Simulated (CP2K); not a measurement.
**AlNH3O (SMILES [NH2][Al][OH]): U-revPBE-D3(BJ)/TZV2P-MOLOPT-PBE-GTH (core potential)**

What is the energy change on altering one bond length of AlNH3O at U-revPBE-D3(BJ)/TZV2P-MOLOPT-PBE-GTH (core potential)? 

The results are computed with CP2K 2026.2.

1 further run of the same task is left out (set aside as unsound or not needed).

**1. The molecule**

AlNH3O: 6 atoms, total charge 0, spin state doublet. SMILES: `[NH2][Al][OH]`. Geometry: relaxed at PBE0-D4/def2-TZVP. This is one conformer, not always the lowest.

Bond lengths: N1–Al2 1.769 Å, Al2–O3 1.705 Å, N1–H4 1.009 Å, N1–H5 1.006 Å, O3–H6 0.956 Å. Angles: N1–Al2–O3 116.1°, Al2–N1–H4 124.1°, Al2–N1–H5 125.0°, Al2–O3–H6 122.8°, H4–N1–H5 110.9°.

**2. The energy at U-revPBE-D3(BJ)/TZV2P-MOLOPT-PBE-GTH (core potential)**

The input, gas.inp:

```
&GLOBAL
  PROJECT_NAME gas
  RUN_TYPE ENERGY
  PRINT_LEVEL MEDIUM
&END GLOBAL

&FORCE_EVAL
  METHOD QS
  &DFT
    BASIS_SET_FILE_NAME BASIS_MOLOPT_UZH
    POTENTIAL_FILE_NAME POTENTIAL_UZH
    CHARGE 0
    MULTIPLICITY 2
    SPIN_POLARIZED T
    &QS
      METHOD GPW
      EPS_DEFAULT 1.0E-10
    &END QS
    ! plane-wave cutoff in Ry
    &MGRID
      CUTOFF 400
      REL_CUTOFF 50
      NGRIDS 4
    &END MGRID
    ! isolated system
    &POISSON
      PERIODIC NONE
      POISSON_SOLVER MULTIPOLE
    &END POISSON
    ! SCF settings
    &SCF
      SCF_GUESS ATOMIC
      EPS_SCF 1.0E-05
      MAX_SCF 40
      &OT ON
        MINIMIZER DIIS
        PRECONDITIONER FULL_ALL
      &END OT
      &OUTER_SCF
        EPS_SCF 1.0E-05
        MAX_SCF 2
      &END OUTER_SCF
    &END SCF
    ! exchange and correlation
    &XC
      &XC_FUNCTIONAL
        &PBE
          PARAMETRIZATION REVPBE
        &END PBE
      &END XC_FUNCTIONAL
      &VDW_POTENTIAL
        POTENTIAL_TYPE PAIR_POTENTIAL
        &PAIR_POTENTIAL
          TYPE DFTD3(BJ)
          PARAMETER_FILE_NAME dftd3.dat
          REFERENCE_FUNCTIONAL revPBE
          R_CUTOFF 15
        &END PAIR_POTENTIAL
      &END VDW_POTENTIAL
    &END XC
    ! extra output
    &PRINT
      &MOMENTS
        PERIODIC F
        REFERENCE COM
        MAX_MOMENT 1
      &END MOMENTS
      &MO_CUBES
        NLUMO 2
        NHOMO -1
        WRITE_CUBE F
      &END MO_CUBES
      &HIRSHFELD OFF
      &END HIRSHFELD
    &END PRINT
  &END DFT
  ! atoms, cell and kinds
  &SUBSYS
    ! box in angstrom
    &CELL
      ABC [angstrom] 10.4 8.5 10
      PERIODIC NONE
    &END CELL
    &COORD
      SCALED T
      N    0.38369231   0.51425882   0.41392000
      Al   0.52975962   0.55674118   0.49707000
      O    0.58734615   0.41323529   0.60012000
      H    0.33461538   0.41263529   0.42428000
      H    0.33842308   0.58736471   0.35032000
      H    0.66538462   0.42422353   0.64968000
    &END COORD
    &KIND N
      BASIS_SET TZV2P-MOLOPT-PBE-GTH-q5
      POTENTIAL GTH-PBE-q5
    &END KIND
    &KIND Al
      BASIS_SET TZV2P-MOLOPT-PBE-GTH-q3
      POTENTIAL GTH-PBE-q3
    &END KIND
    &KIND O
      BASIS_SET TZV2P-MOLOPT-PBE-GTH-q6
      POTENTIAL GTH-PBE-q6
    &END KIND
    &KIND H
      BASIS_SET TZV2P-MOLOPT-PBE-GTH-q1
      POTENTIAL GTH-PBE-q1
    &END KIND
  &END SUBSYS
&END FORCE_EVAL
```

Started as:

```console
OMP_NUM_THREADS=1 cp2k.psmp -i gas.inp -o gas.out
```

The program printed:

```text
CP2K| version string:                                       CP2K version 2026.2
 CP2K| Input file name                                                   gas.inp

 GLOBAL| Basis set file name                                    BASIS_MOLOPT_UZH
 GLOBAL| Potential file name                                       POTENTIAL_UZH
 GLOBAL| Coordinate file name                                      __STD_INPUT__
 GLOBAL| Method name                                                        CP2K
 GLOBAL| Project name                                                        gas
 GLOBAL| Run type                                                         ENERGY
 GLOBAL| FFT library                                                       FFTW3
 GLOBAL| Diagonalization library                                       ScaLAPACK
 GLOBAL| Global print level                                               MEDIUM
 GLOBAL| Total number of message passing processes                             1
 GLOBAL| Number of threads for this process                                    1
 GLOBAL| CPU model name                          AMD EPYC 9R45 96-Core Processor

 CELL| Volume [angstrom^3]:                                           884.000000
 CELL| Vector a [angstrom]:      10.400     0.000     0.000   |a| =    10.400000
 CELL| Vector b [angstrom]:       0.000     8.500     0.000   |b| =     8.500000
 CELL| Vector c [angstrom]:       0.000     0.000    10.000   |c| =    10.000000
 CELL| Angle (b,c), alpha [degree]:                                    90.000000
 CELL| Angle (a,c), beta  [degree]:                                    90.000000
 CELL| Angle (a,b), gamma [degree]:                                    90.000000
 CELL| Numerically orthorhombic:                                             YES
 CELL| Periodicity                                                          NONE

 GENERATE|  Preliminary Number of Bonds generated:                             0
 GENERATE|  Achieved consistency in connectivity generation.

 PW_GRID| Information for grid number                                          1
 PW_GRID| Cutoff [a.u.]                                                     29.4
 PW_GRID| spherical cutoff:                                                   NO
 PW_GRID|   Bounds   1              0      49                Points:          50
 PW_GRID|   Bounds   2              0      49                Points:          50
 PW_GRID|   Bounds   3              0      49                Points:          50
 PW_GRID| Volume element (a.u.^3)  0.4772E-01     Volume (a.u.^3)      5965.5278
 PW_GRID| Grid span                                                    HALFSPACE

 DFT| Spin unrestricted (spin-polarized) Kohn-Sham calculation               UKS
 DFT| Multiplicity                                                             2
 DFT| Number of spin states                                                    2
 DFT| Charge                                                                   0
 DFT| Self-interaction correction (SIC)                                       NO
 DFT| Cutoffs: density                                              1.000000E-10
 DFT|          gradient                                             1.000000E-10
 DFT|          tau                                                  1.000000E-10
 DFT|          cutoff_smoothing_range                               0.000000E+00
 DFT| XC density smoothing                                                  NONE
 DFT| XC derivatives                                                          PW

 FUNCTIONAL| PBE:

 vdW POTENTIAL|                                                   Pair Potential
 vdW POTENTIAL|          DFT-D3 (Version 3.1)
 vdW POTENTIAL|          Potential Form: S. Grimme et al, JCP 132: 154104 (2010)
 vdW POTENTIAL|          BJ Damping: S. Grimme et al, JCC 32: 1456 (2011)
 vdW POTENTIAL|          Cutoff Radius [Bohr]:                             28.35
 vdW POTENTIAL|          s6 Scaling Factor:                               1.0000
 vdW POTENTIAL|          a1 Damping Factor:                               0.5238
 vdW POTENTIAL|          s8 Scaling Factor:                               2.3550
 vdW POTENTIAL|          a2 Damping Factor:                               3.5016
 vdW POTENTIAL|          Cutoff for CN calculation:                   0.1000E-05

 QS| Method:                                                                 GPW
 QS| Density plane wave grid type                        NON-SPHERICAL FULLSPACE
 QS| Number of grid levels:                                                    4
 QS| Density cutoff [a.u.]:                                                200.0
 QS| Multi grid cutoff [a.u.]: 1) grid level                               200.0
 QS|                           2) grid level                                66.7
 QS|                           3) grid level                                22.2
 QS|                           4) grid level                                 7.4
 QS| Grid level progression factor:                                          3.0
 QS| Relative density cutoff [a.u.]:                                        25.0
 QS| Interaction thresholds: eps_pgf_orb:                                1.0E-05
 QS|                         eps_filter_matrix:                          0.0E+00
 QS|                         eps_core_charge:                            1.0E-12
 QS|                         eps_rho_gspace:                             1.0E-10
 QS|                         eps_rho_rspace:                             1.0E-10
 QS|                         eps_gvg_rspace:                             1.0E-05
 QS|                         eps_ppl:                                    1.0E-02
[... 186 lines left out ...]
                  Iteration          Convergence                     Energy [au]
[... 10 lines left out ...]
                                        Band Energy ::           -2.055889234955
[... 1 line left out ...]
                                   Potential Energy ::          -16.291341391455
[... 2 lines left out ...]
                                          XC Energy ::           -2.163003654562
[... 1 line left out ...]
                       Total Pseudopotential Energy ::          -22.323521655047
[... 1 line left out ...]
                    Nonlocal Pseudopotential Energy ::            0.949630638033
[... 29 lines left out ...]
 Energy components [Hartree]           Total Energy ::           -1.861911554080
[... 1 line left out ...]
                                     Kinetic Energy ::            0.686422452103
[... 2 lines left out ...]
                                        Core Energy ::           -2.740250109644
[... 1 line left out ...]
                                     Coulomb Energy ::            1.479621570465
[... 1 line left out ...]
                       Local Pseudopotential Energy ::           -3.960654232053
[... 22 lines left out ...]
                  Iteration          Convergence                     Energy [au]
[... 9 lines left out ...]
                                        Band Energy ::           -3.002138986156
[... 1 line left out ...]
                                   Potential Energy ::          -27.419211473050
[... 2 lines left out ...]
                                          XC Energy ::           -3.153998435017
[... 1 line left out ...]
                       Total Pseudopotential Energy ::          -37.934831757073
[... 1 line left out ...]
                    Nonlocal Pseudopotential Energy ::            1.308756141743
[... 27 lines left out ...]
 Energy components [Hartree]           Total Energy ::           -0.424114007691
[... 1 line left out ...]
                                     Kinetic Energy ::            0.462903625467
[... 2 lines left out ...]
                                        Core Energy ::           -0.479182004469
[... 1 line left out ...]
                                     Coulomb Energy ::            0.299515837225
[... 1 line left out ...]
                       Local Pseudopotential Energy ::           -0.960851778720
[... 47 lines left out ...]
  Step     Update method      Time    Convergence         Total energy    Change
[... 3 lines left out ...]
  Decoupling Energy:                                               0.0028186954
[... 3 lines left out ...]
  Decoupling Energy:                                               0.0004035434
[... 3 lines left out ...]
  Decoupling Energy:                                               0.0004289646
[... 3 lines left out ...]
  Decoupling Energy:                                               0.0005088721
[... 3 lines left out ...]
  Decoupling Energy:                                               0.0004794380
[... 3 lines left out ...]
  Decoupling Energy:                                               0.0004603046
[... 3 lines left out ...]
  Decoupling Energy:                                               0.0004813122
[... 3 lines left out ...]
  Decoupling Energy:                                               0.0004902407
[... 3 lines left out ...]
  Decoupling Energy:                                               0.0004923294
[... 3 lines left out ...]
  Decoupling Energy:                                               0.0004931484
[... 3 lines left out ...]
  Decoupling Energy:                                               0.0004934821
[... 3 lines left out ...]
  Decoupling Energy:                                               0.0004935054
[... 1 line left out ...]
  Decoupling Energy:                                               0.0004934416
    25 OT DIIS     0.15E+00    1.0     0.00001156       -29.8898773141 -2.66E-07
  Decoupling Energy:                                               0.0004935111
    26 OT DIIS     0.15E+00    1.0     0.00000869       -29.8898773961 -8.20E-08

  *** SCF run converged in    26 steps ***

  Electronic density on regular grids:        -17.0000000008       -0.0000000008
  Core density on regular grids:               16.9999999987       -0.0000000013
  Total charge density on r-space grids:       -0.0000000021
  Total charge density g-space grids:          -0.0000000021

  Overlap energy of the core charge distribution:               0.00000026767470
  Self energy of the core charge distribution:                -76.24986222651356
  Core Hamiltonian energy:                                     22.04687081334151
  Hartree energy:                                              32.30588142528784
  Exchange-correlation energy:                                 -7.98517927679642
  Dispersion energy:                                           -0.00758839910394

  Total energy:                                               -29.88987739610986

  outer SCF iter =    1 RMS gradient =   0.87E-05 energy =        -29.8898773961
  outer SCF loop converged in   1 iterations or   26 steps

  Integrated spin density:                                          1.0000000000
  Integrated absolute spin density:                                 1.0430148763
  Ideal and single determinant S**2 :                    0.750000       0.753318

 !-----------------------------------------------------------------------------!
                     Mulliken Population Analysis

 #  Atom  Element  Kind  Atomic population (alpha,beta) Net charge  Spin moment
       1     N        1         2.662871     2.679840    -0.342711    -0.016969
       2     Al       2         1.721531     0.742076     0.536393     0.979455
       3     O        3         3.232314     3.203332    -0.435646     0.028983
       4     H        4         0.482664     0.462295     0.055040     0.020369
       5     H        4         0.462151     0.469472     0.068377    -0.007321
       6     H        4         0.438468     0.442985     0.118547    -0.004517
 # Total charge and spin        9.000000     8.000000    -0.000000     1.000000

 !-----------------------------------------------------------------------------!

 ELECTRIC/MAGNETIC MOMENTS
  Reference Point [Bohr]              9.96035541      8.10256628      9.52445280
  Charges
    Electronic=    -17.00000000    Core=    17.00000000    Total=    -0.00000000
  Dipoles are based on the traditional operator.
  Dipole moment [Debye]
    X=  0.1268993E+00 Y=  0.7252884E+00 Z= -0.2678076E+00  Total=      0.7834970

  Eigenvalues of the occupied subspace spin            1
 ---------------------------------------------
      -0.88345242     -0.74607037     -0.44512584     -0.42302813
      -0.36171129     -0.29825847     -0.27075954     -0.21597229
      -0.17279701
 Fermi Energy [eV] :   -4.702046

  Eigenvalues of the occupied subspace spin            2
 ---------------------------------------------
      -0.87930167     -0.74440151     -0.44263626     -0.42061507
      -0.35386085     -0.28755926     -0.26878458     -0.21506253
 Fermi Energy [eV] :   -5.852149

  Using OT eigensolver for additional unoccupied orbitals spin            1
  Lowest Eigenvalues of the unoccupied subspace spin            1
 -----------------------------------------------------
 WARNING : did not converge in ot_eigensolver
 number of iterations          299  exceeded maximum
 current gradient / target gradient   7.0713814585514941E-004  /    1.0000000000000001E-005
      -0.03843800     -0.00157339

  Using OT eigensolver for additional unoccupied orbitals spin            2
  Lowest Eigenvalues of the unoccupied subspace spin            2
 -----------------------------------------------------
 WARNING : did not converge in ot_eigensolver
 number of iterations          299  exceeded maximum
 current gradient / target gradient   2.7489722394010109E-003  /    1.0000000000000001E-005
      -0.09441205      0.00397054

 HOMO - LUMO gap [eV] :    3.656095
 HOMO - LUMO gap [eV] :    3.283066

 ENERGY| Total FORCE_EVAL ( QS ) energy [hartree]            -29.889877396109860

 MEMORY| Estimated peak process memory [MiB]                                 987

 -------------------------------------------------------------------------------
 ----                             MULTIGRID INFO                            ----
 -------------------------------------------------------------------------------
 count for grid        1:          47878          cutoff [a.u.]          200.00
 count for grid        2:          26243          cutoff [a.u.]           66.67
 count for grid        3:          15582          cutoff [a.u.]           22.22
 count for grid        4:           8707          cutoff [a.u.]            7.41
 total gridlevel count  :          98410

 -------------------------------------------------------------------------------
 -                                                                             -
 -                                T I M I N G                                  -
 -                                                                             -
 -------------------------------------------------------------------------------
 SUBROUTINE                       CALLS  ASD         SELF TIME        TOTAL TIME
                                MAXIMUM       AVERAGE  MAXIMUM  AVERAGE  MAXIMUM
 CP2K                                 1  1.0    0.059    0.059   28.193   28.193
 qs_energies                          1  2.0    0.000    0.000   27.857   27.857
 scf_env_do_scf                       1  3.0    0.000    0.000   25.945   25.945
 scf_env_do_scf_inner_loop           26  4.0    0.002    0.002   24.988   24.988
 qs_ks_update_qs_env                 27  5.0    0.000    0.000   21.705   21.705
 rebuild_ks_matrix                   26  6.0    0.000    0.000   21.703   21.703
 qs_ks_build_kohn_sham_matrix        26  7.0    0.003    0.003   21.703   21.703
 qs_vxc_create                       26  8.0    0.000    0.000   17.685   17.685
 xc_vxc_pw_create                    26  9.0    0.301    0.301   17.685   17.685
 fft_wrap_pw1pw2                    869 10.4    0.006    0.006   13.813   13.813
 fft_wrap_pw1pw2_200                551 11.9    0.099    0.099   13.346   13.346
 xc_rho_set_and_dset_create          26 10.0    0.363    0.363   10.804   10.804
 xc_pw_derive                       312 11.0    0.002    0.002    8.519    8.519
 xc_functional_eval                  26 11.0    0.000    0.000    7.042    7.042
 pbe_lsd_eval                        26 12.0    7.041    7.041    7.041    7.041
 -------------------------------------------------------------------------------

 -------------------------------------------------------------------------------
```

Wall time 29 s (1 thread of AMD EPYC 9R45 (Zen 5), shared host); peak memory 0.96 GiB.

(Continued in part 2 of 2.)
